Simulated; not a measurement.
Program: an electronic-structure code.

input.yaml

```yaml
crystal:
  periodic: [false, false, false]
  atoms:
    - { symbol: O, position_ang: [-0.024352, 0.143339, -1.186923] }
    - { symbol: H, position_ang: [0.797307, 0.191468, -1.694744] }
    - { symbol: H, position_ang: [-0.024245, 0.015586, -0.002087] }
    - { symbol: H, position_ang: [-0.742386, -0.227551, -1.718671] }
    - { symbol: O, position_ang: [-0.106382, -0.067254, 1.186214] }
    - { symbol: H, position_ang: [-0.215467, 0.724423, 1.73116] }
    - { symbol: H, position_ang: [0.315425, -0.780111, 1.685151] }
total_charge: 1
basis:
  gaussian: { orbitals: def2-SVPD }
hamiltonian:
  xc: pbe0
  dispersion: d4
md:
  timestep: 0.5
  n_steps: 25
  ensemble: nvt
  temperature: 1000.0
  initial_velocities: maxwell_boltzmann
  seed: 458148
  nose_hoover: { tau: 300.0, chain_length: 3 }
scf:
  lower_state_search: "off"
```

Run as:

```bash
$ dft run input.yaml --threads 1 --pin off --max-ram 2048MiB --backend cpu --events-out ev --progress --plain --runs-dir out
```

Question: Does this input run?

Answer: The input was rejected before any iteration.

```
Error: YAML parse error: error: line 20 column 13: unknown variant `nvt`, expected one of nve, nve_milne, nvt_langevin, nvt_nose_hoover, npt_langevin
  --> <input>:20:13
   |
18 |   timestep: 0.5
19 |   n_steps: 25
20 |   ensemble: nvt
   |             ^ unknown variant `nvt`, expected one of nve, nve_milne, nvt_langevin, nvt_nose_hoover, npt_langevin
21 |   temperature: 1000.0
22 |   initial_velocities: maxwell_boltzmann
```

Time and hardware: the PBE0-D4/def2-SVPD dynamics run behind this (7 atoms in its input) lasted 0.01 s of wall time on one thread of Arm Neoverse V2. The host was shared, so the time is rough. The program was a development build.
